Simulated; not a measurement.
# Ga₂O₃ (C2/m, No. 12): dielectric constant ε0 (ions relaxed) by level of theory

No measured value is used here.

```
level (code)     value  cell (Å³/atom)
---------------  -----  --------------
LDA      11.4           10.22
PBE      12.3           10.96
PBEsol   11.9           10.56
r²SCAN    [?]           10.50
```

### Question
What belongs in the gaps?

### Answer

- r²SCAN, value: 10.9

For crystals that are not cubic the mean over three axes is given.  LDA, PBE, PBEsol, r²SCAN: the relaxation kept the start's symmetry, and the relaxed cell has no imaginary phonon at Γ. Each level is taken at its own relaxed cell. Cutoffs and k meshes differ between the levels. The program's density-functional and Hartree–Fock values are scalar-relativistic unless marked +SOC, with PAW data made under PBE.
